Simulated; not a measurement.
Input file for the program: R-PBE/def2-TZVPP on C2H4O (SMILES CC=O), a point of a torsion scan.

Input:
```yaml
crystal:
  periodic: [false, false, false]
  atoms:
    - {symbol: C, position_ang: [-0.63004211, -0.04192731, -0.13341660]}
    - {symbol: C, position_ang: [0.82562736, 0.10506274, 0.19332326]}
    - {symbol: O, position_ang: [1.28289982, 0.93969544, 0.92095036]}
    - {symbol: H, position_ang: [-0.98200521, 0.87579663, -0.60237753]}
    - {symbol: H, position_ang: [-1.19379893, -0.16157193, 0.79043639]}
    - {symbol: H, position_ang: [-0.81485089, -0.88458334, -0.79097503]}
    - {symbol: H, position_ang: [1.48547505, -0.63466204, -0.30232025]}
basis:
  gaussian:
    orbitals: def2-TZVPP
hamiltonian:
  xc: {name: PBE}
scf: {lower_state_search: off}
```

The log:

```
WARN dft: RAYON_NUM_THREADS=1 ignored (pool sized by the plan → 1); use --threads N
Functional definition: PBE
these checks for a lower state are left out or cut short: stability, starts, cluster_reference, orbital_swaps, neighbouring_geometries, increment
integrals: 0.04 GiB planned
747 factors; their error is unknown
mean field: 0.42 GiB planned
mean field evaluation 1: about -4174.0433 eV, gradient 6.4e1 eV
mean field evaluation 2: about -4158.7946 eV, gradient 1.0e2 eV
mean field evaluation 4: about -4182.4038 eV, gradient 8.0e0 eV
mean field evaluation 8: about -4182.5371 eV, gradient 1.7e-1 eV
mean field evaluation 16: about -4182.5181 eV, gradient 7.6e-5 eV
mean field -4182.51812917 eV, -153.7047062344 hartree, gradient 3.9e-6 eV, S^2 0.000000; 0 other end points of the search recorded, 0 dependent functions left out
reference -4182.51816146 eV, -153.7047074209 hartree; 12, 12 occupied and 137, 137 virtual orbitals, 747 factors
Total energy: -4182.51816146 eV, -153.7047074209 hartree
Checks for a lower state left out: stability, starts, cluster_reference, orbital_swaps, neighbouring_geometries, increment
```

The run converged.

Cost: about 1.0 core-seconds (a rough figure).
